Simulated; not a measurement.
A run for the program: FCI/6-31G on C2, a point of a bond scan (R = 1.247 Å).

Input:
```yaml
crystal:
  periodic: [false, false, false]
  atoms:
    - {symbol: C, position_ang: [-0.00000000, -0.00000000, -0.62354277]}
    - {symbol: C, position_ang: [0.00000000, 0.00000000, 0.62354277]}
basis:
  gaussian:
    orbitals: 6-31G
magnetization: {spin_polarized: false}
correlation: {method: fci, electrons: outside_noble_gas}
```

Output:

```
WARN dft: RAYON_NUM_THREADS=1 ignored (pool sized by the plan → 1); use --threads N
Functional definition: HF
integrals: 0.00 GiB planned
404 factors; integrals over basis functions are off by at most 3.0e-8 eV
mean field: 0.04 GiB planned
mean field evaluation 1: about -2050.1909 eV, gradient 6.1e0 eV
mean field evaluation 2: about -2050.1969 eV, gradient 6.1e0 eV
mean field evaluation 4: about -2050.3440 eV, gradient 4.1e-1 eV
mean field evaluation 8: about -2050.3449 eV, gradient 1.6e-6 eV
mean field evaluation 16: about -2050.8440 eV, gradient 2.8e-1 eV
mean field evaluation 32: about -2050.8417 eV, gradient 3.8e-8 eV
mean field evaluation 64: about -2050.3449 eV, gradient 4.4e-4 eV
mean field evaluation 96: about -2050.3369 eV, gradient 7.0e-2 eV
mean field -2050.84174328 eV, -75.3670439551 hartree, gradient 6.1e-9 eV, S^2 0.000000; 9 other end points of the search recorded, 0 dependent functions left out; unrestricted orbitals would lower it
determinant -2050.84174328 eV, -75.3670439551 hartree, with singles and doubles -2054.82738239 eV, -75.5135134908 hartree
determinant -2050.34485725 eV, -75.3487837302 hartree, with singles and doubles -2057.66019472 eV, -75.6176174237 hartree
unrestricted determinant -2052.88516668 eV, -75.4421383800 hartree, S^2 1.2332
2 core orbitals not correlated
reference -2050.84174328 eV, -75.3670439551 hartree; 4, 4 occupied and 12, 12 virtual orbitals, 404 factors
configuration interaction: 0.16 GiB planned
state -2058.29380682 eV, -75.6409022388 hartree
2 core orbitals not correlated
configuration interaction: 0.16 GiB planned
state -2058.29749877 eV, -75.6410379155 hartree
Total energy: -2058.29749877 eV, -75.6410379155 hartree
```

The run converged.

Cost: very roughly 10 core-seconds.
